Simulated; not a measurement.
The Al1–H2 bond of AlH3 (SMILES [AlH3]) is stretched (multiplicity 1, the rest rigid).
Geometry at rest (charge 0, multiplicity 1):
```xyz
4

Al     0.00000     0.00000     0.00000
H      1.57335    -0.14615    -0.00158
H     -0.91324    -1.28949     0.00099
H     -0.66010     1.43564     0.00058
```

Correlated levels freeze the cores.

The values were computed with an electronic-structure code (Gaussian orbitals).

Energies above the point at 1.580 Å (the B3LYP-D3(BJ) bond length), FCI/cc-pV(D+d)Z (kcal/mol): 5.00 at 1.422 Å; 3.08 at 1.738 Å; 84.18 at 5.056 Å.

Task: Take the last value as the depth D of a Morse curve D(1 − e^(−a(R − R₀)))², fit a and R₀ to the two near points, and test it at 2.133 and 2.765 Å.

Result: 
With D = 84.2, both near points (counted from the curve's value at 1.580 Å) are met by a = 1.36 Å⁻¹ and R₀ = 1.582 Å, so k = 2Da² = 312 kcal/(mol Å²). The curve then gives 23.5 and 53.9 kcal/mol; the level itself gives 24.5 and 58.9, so Morse is off by -1.0 and -5.0.

The program is an electronic-structure code.
